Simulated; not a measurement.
Reactions of C₃H₅NO₂ (`C=C(O)C(=N)O`).

Calculated with an electronic-structure code (gas phase, PBE0-D4/def2-TZVP geometries, no zero-point term in ΔE). CBS: MP2 limit from def2 TZ/QZ plus the TZ coupled-cluster correction, frozen cores. This one scheme is used for every species, atoms too. For atomizations the MP2-based limit and the directly extrapolated one differ by several kJ/mol either way, and by 10 to 25 for some Ge, Se and Sn compounds, so smaller differences from it don't rank the levels. DFT in def2-TZVPP. Open shells (•) are unrestricted, without spin–orbit coupling. Spin–orbit coupling would lower the free atoms: a little for C, O. One conformer a species, not always the lowest.

```tsv
reaction	CCSD(T)/CBS(def2) (kJ/mol)
`C=C(O)C(=N)O` → 3 C• + 5 H• + N• + 2 O•	?
`C=C(O)C(=N)O` + H–F → `C=C(F)C(=N)O` + H₂O	29
`C=C(O)C(=N)O` + `OCF` → `C=C(O)OCF` + `N=CO`	44
`C=C(O)C(=N)O` + H–F → `C=C(O)C(=N)F` + H₂O	36
`C=C(O)C(=N)O` + CH₃OH → `C=C(O)OC` + `N=CO`	?
`C=C(O)C(=N)O` + H₂ → `C=C(O)C=N` + H₂O	-61
```

Fill in the missing values. (Estimate.)

The calculation gave: `C=C(O)C(=N)O` → 3 C• + 5 H• + N• + 2 O•: +4632.8 kJ/mol; `C=C(O)C(=N)O` + CH₃OH → `C=C(O)OC` + `N=CO`: +15.8 kJ/mol.

Largest T1 diagnostic: 0.014, for `N=CO`.

Wall-clock times of runs on species here (2 to 11 atoms): PBE0-D4/def2-TZVPP single point (12 runs), 0.05 to 3.1 s each; CCSD(T)/def2-TZVPP single point (12 runs), 0.1 s to 3.7 min each. They ran on 2 to 4 threads of various Arm Neoverse and Intel Xeon processors (where recorded). Some hosts were shared, and the program was a development build.
